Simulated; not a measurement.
## Redistribution: C4H10 + C2H4F2O → C3H7F + C3H7FO

Species: C4H10 `CC(C)C`, singlet; C2H4F2O `FCOCF`, singlet; C3H7F (2-fluoropropane) `CC(C)F`, singlet; C3H7FO `CCOCF`, singlet. The partners trade CH3 for F; both sit on C, so the bond types are kept.

Shapes, held fixed at every level: PBE0-D4/def2-TZVP. Flexible molecules stand in one conformer, not always the lowest. Programs: an electronic-structure code. The zero-point and thermal change to 298 K, harmonic and unscaled (PBE0-D4/def2-TZVP), is -1.2 kJ/mol.

```csv
level,kind,ΔH(298 K) (kJ/mol),less CCSD(T)/CBS estimate,core time (sum over the molecules)
PBE-D4/def2-TZVPP,GGA,-1.9,-1.1,21 s
r2SCAN-D4/def2-TZVPP,meta-GGA,-2.9,-2.1,34 s
B3LYP-D4/def2-TZVPP,global hybrid,-3.4,-2.6,33 s
BHLYP-D4/def2-TZVPP,global hybrid,-3.0,-2.2,21 s
wB97X-V/def2-TZVPP,range-separated hybrid,-1.9,-1.1,56 s
CCSD(T)/def2-SVP,coupled cluster or CI,+6.0,+6.8,39 s
CCSD/def2-SVP,coupled cluster or CI,+5.0,+5.8,–
CCSD(T)/CBS estimate,coupled cluster or CI,-0.8,0.0,19 min
```

The highest level, CCSD(T)/CBS estimate, gives ΔH(298 K) = -0.8 kJ/mol; the levels span -3.4 to +6.0. That is about zero within the method's error. They disagree on the sign: 2 of 8 are positive. The column of differences is taken from that level and isn't an error. No measured value is set beside it here. The CBS estimate extrapolates MP2 from def2-TZVPP and def2-QZVPP and adds CCSD(T) − MP2 in the triple-zeta set, cores frozen. Core time is wall time times threads, on shared x86 and Arm servers, and rough.

Run times: 28 of the runs behind this (inputs of 9 to 14 atoms) needed 1.3 s to 2 min of wall time each (median 2.9 s), on 2 to 4 threads of Arm Neoverse V2 or Intel Xeon 6975P-C (where recorded). For example: PBE-D4/def2-TZVPP single point (4 runs), 1.3 to 2.5 s each; PBE0-D4/def2-TZVP vibrational analysis (4 runs), 60 s to 2 min each. Each time covers all that its run computed. Some hosts were shared, and the program was a development build.
